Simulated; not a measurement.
Input file:

```yaml
crystal:
  periodic: [false, false, false]
  atoms:
    - {symbol: Br, position_ang: [0.000000, 0.000000, -1.552667]}
    - {symbol: H, position_ang: [0.000000, 0.000000, -0.073667]}
    - {symbol: Cl, position_ang: [0.000000, 0.000000, 1.626333]}
basis:
  gaussian: {orbitals: STO-3G}
magnetization: {spin_polarized: false, initial_magnetization: 1}
correlation: {method: bccd, electrons: all, diis_vectors: 1}
output: {forces: true}
```

```sh
$ dft run in.yaml --threads 1 --pin off --events-out ev --progress --plain --max-ram 2393MiB
```

Q: Roughly how long does this take on 1 thread of Intel Xeon 6975P-C, shared host, and how much host memory?

A: 6 s wall and 0.21 GiB.

```
283 factors; integrals over basis functions are off by at most 1.6e-5 eV
mean field evaluation 1: about -81624.8934 eV, gradient 1.1e1 eV
mean field evaluation 2: about -81624.9130 eV, gradient 1.1e1 eV
mean field evaluation 4: about -81625.9525 eV, gradient 1.2e1 eV
mean field evaluation 8: about -81624.8400 eV, gradient 1.1e1 eV
mean field evaluation 16: about -81626.9435 eV, gradient 1.6e-2 eV
mean field evaluation 32: about -81624.8934 eV, gradient 1.1e1 eV
mean field evaluation 64: about -81626.9437 eV, gradient 1.4e-1 eV
mean field evaluation 96: about -81626.9435 eV, gradient 4.1e-5 eV
mean field evaluation 128: about -81625.1929 eV, gradient 6.6e0 eV
mean field evaluation 160: about -81626.3149 eV, gradient 4.6e0 eV
mean field evaluation 192: about -81625.0317 eV, gradient 9.6e0 eV
mean field evaluation 224: about -81626.5029 eV, gradient 3.3e0 eV
mean field evaluation 256: about -81626.7149 eV, gradient 2.3e0 eV
mean field -81627.32244014 eV, -2999.7487706889 hartree, gradient 1.8e-6 eV, S^2 0.750000; 11 other end points of the search recorded, 0 dependent functions left out
mean field evaluation 288: about -81627.4344 eV, gradient 3.6e-4 eV
determinant -81627.32244014 eV, -2999.7487706889 hartree, with singles and doubles -81628.05638882 eV, -2999.7757428051 hartree
determinant -81626.94354815 eV, -2999.7348466649 hartree, with singles and doubles -81627.46328357 eV, -2999.7539465894 hartree
determinant -81625.89046397 eV, -2999.6961465351 hartree, with singles and doubles -81626.36806575 eV, -2999.7136980770 hartree
reference -81627.32244014 eV, -2999.7487706889 hartree; 27, 26 occupied and 1, 2 virtual orbitals, 283 factors
second order -0.44013713 eV of doubles, -0.03823977 eV of singles
cycle   1  -0.73701541 eV  change   -3.1e-3 eV  update   5.3e-3
cycle   2  -0.73495799 eV  change    2.1e-3 eV  update   2.6e-3
cycle   3  -0.73390895 eV  change    1.0e-3 eV  update   1.1e-3
cycle   4  -0.73379699 eV  change    1.1e-4 eV  update   2.4e-4
cycle   5  -0.73379291 eV  change    4.1e-6 eV  update   1.1e-4
cycle   6  -0.73383285 eV  change   -4.0e-5 eV  update   5.2e-5
cycle   7  -0.73388146 eV  change   -4.9e-5 eV  update   2.7e-5
cycle   8  -0.73390275 eV  change   -2.1e-5 eV  update   1.1e-5
cycle   9  -0.73391339 eV  change   -1.1e-5 eV  update   6.1e-6
cycle  10  -0.73391530 eV  change   -1.9e-6 eV  update   3.5e-6
cycle  11  -0.73391468 eV  change    6.2e-7 eV  update   2.2e-6
cycle  12  -0.73391315 eV  change    1.5e-6 eV  update   1.1e-6
cycle  13  -0.73391188 eV  change    1.3e-6 eV  update   5.8e-7
cycle  14  -0.73391138 eV  change    5.0e-7 eV  update   2.7e-7
cycle  15  -0.73391123 eV  change    1.5e-7 eV  update   1.5e-7
the calculation of the forces begins
mean field evaluation 320: about -81627.3224 eV, gradient 1.8e-6 eV
Total energy: -81628.05635138 eV, -2999.7757414293 hartree
Atom 0 at     0.000000     0.000000    -1.552667 Å, force     0.000000    -0.000000    -0.812629 eV/Å
Atom 1 at     0.000000     0.000000    -0.073667 Å, force     0.000000     0.000000    -0.117813 eV/Å
Atom 2 at     0.000000     0.000000     1.626333 Å, force     0.000000     0.000000     0.930442 eV/Å
Dipole moment:     0.000000     0.000000     0.053821 e Å
```

Forces (eV/Å):
```
Br   0.000  0.000 -0.813
H    0.000  0.000 -0.118
Cl   0.000  0.000  0.930
```
